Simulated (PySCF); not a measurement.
Which level of theory gave which numbers?

Compound: C4H5F.
SMILES: `C=C=CCF`

The closed-shell ground state was solved 7 times with PySCF (density fitting, gas phase), always in the pcSseg-2 basis (250 functions), with these functionals: B97-2, BHandHLYP, BP86, CAM-B3LYP, HF, mPW1PW91 and wB97X-D. Geometry: PBE0-D3(BJ)/def2-SVP, one conformer, isolated molecule.

```json
{"row": "P", "total energy (Eh)": "-255.3086", "HOMO (eV)": "-6.73", "LUMO (eV)": "-1.20", "dipole (D)": "1.79"}
{"row": "Q", "total energy (Eh)": "-255.2431", "HOMO (eV)": "-7.84", "LUMO (eV)": "-0.14", "dipole (D)": "1.91"}
{"row": "R", "total energy (Eh)": "-253.8413", "HOMO (eV)": "-10.43", "LUMO (eV)": "2.62", "dipole (D)": "2.13"}
{"row": "S", "total energy (Eh)": "-255.1683", "HOMO (eV)": "-8.87", "LUMO (eV)": "0.84", "dipole (D)": "2.04"}
{"row": "T", "total energy (Eh)": "-255.1976", "HOMO (eV)": "-9.17", "LUMO (eV)": "0.92", "dipole (D)": "1.99"}
{"row": "U", "total energy (Eh)": "-255.2223", "HOMO (eV)": "-9.66", "LUMO (eV)": "1.68", "dipole (D)": "1.93"}
{"row": "V", "total energy (Eh)": "-255.2194", "HOMO (eV)": "-7.57", "LUMO (eV)": "-0.18", "dipole (D)": "1.89"}
```

Q: Which functional belongs to which row?

A: P = BP86, Q = mPW1PW91, R = HF, S = BHandHLYP, T = CAM-B3LYP, U = wB97X-D, V = B97-2. By rising HOMO–LUMO gap: BP86 (GGA) 5.53 eV; B97-2 (global hybrid, 21 % exact exchange) 7.39 eV; mPW1PW91 (global hybrid, 25 % exact exchange) 7.70 eV; BHandHLYP (global hybrid, 50 % exact exchange) 9.71 eV; CAM-B3LYP (range-separated hybrid) 10.09 eV; wB97X-D (range-separated hybrid) 11.34 eV; HF (all exact exchange) 13.05 eV. Total energies of different functionals aren't bounds to one another; each is stationary for its own functional.

The values belong to the conformer `[CH2:1]=[C:2]=[CH:3][CH2:4][F:5]`: C2–C3–C4–F5 -126°.

wB97X-D is run here without its empirical dispersion term; that term would change no orbital, density or response property at a fixed geometry.

Wall times with 10 atoms in the input: HF/pcSseg-2 NMR shielding, 12 s; BHandHLYP/pcSseg-2 NMR shielding, 22 s; B97-2/pcSseg-2 NMR shielding, 22 s; mPW1PW91/pcSseg-2 NMR shielding, 24 s; wB97X-D/pcSseg-2 NMR shielding, 29 s; CAM-B3LYP/pcSseg-2 NMR shielding, 30 s; BP86/pcSseg-2 NMR shielding, 31 s. They ran on one thread of Arm Neoverse V1. The times give a sense of scale, and aren't a controlled comparison. The hosts were shared with other jobs.
